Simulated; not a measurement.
Spin states of chloromethane, started from a rough parent molecule geometry. Each multiplicity (1, 3) was relaxed separately, from its own r2SCANh/def2-TZVP geometry; that of the singlet:

```xyz
5

C     -0.1498    -0.0076    -0.0041
Cl     1.6274     0.0828     0.0453
H     -0.4379    -0.6506    -0.8295
H     -0.4989    -0.4189     0.9375
H     -0.5408     0.9944    -0.1490
```

Charge 0. Energies are electronic, without zero-point terms. Runs at multiplicity 5 are not shown (unconverged, doubtful or too high), so this orders the listed states alone. The multiplicity alone is fixed; the spatial state is the one that the search reached.

Results with frozen-core CCSD(T)/def2-TZVP (restricted for the singlet, unrestricted otherwise):

```json
[
 {"state": "singlet", "ΔE (kcal/mol)": "0.0", "<S²> of the reference": "0.00", "point group": "C3v", "bonding": "same bonds", "Hessian": "minimum"},
 {"state": "triplet", "ΔE (kcal/mol)": "83.4", "<S²> of the reference": "2.02", "point group": "C2v", "bonding": "complex of CH3 + Cl (closest contact Cl···H 3.2 Å), [CH3].[Cl]", "Hessian": "not converged to a minimum (a soft mode at 28i cm⁻¹ is left)"}
]
```

- singlet: Bond lengths (Å): C1–Cl2 1.788, C1–H3 1.089, C1–H4 1.089, C1–H5 1.089; angles (°): Cl2–C1–H3 108.5, Cl2–C1–H4 108.5, Cl2–C1–H5 108.5, H3–C1–H4 110.4, H3–C1–H5 110.4, H4–C1–H5 110.4.
- triplet: Bonds (Å): C1–H3 1.081, C1–H4 1.081, C1–H5 1.081; angles (°): H3–C1–H4 120.4, H3–C1–H5 119.8, H4–C1–H5 119.8; closest contact between the pieces: Cl2···H3 3.24.

triplet: Which piece holds the spin is not read from the run.
triplet: Distances between the pieces and their soft modes are only loosely converged.
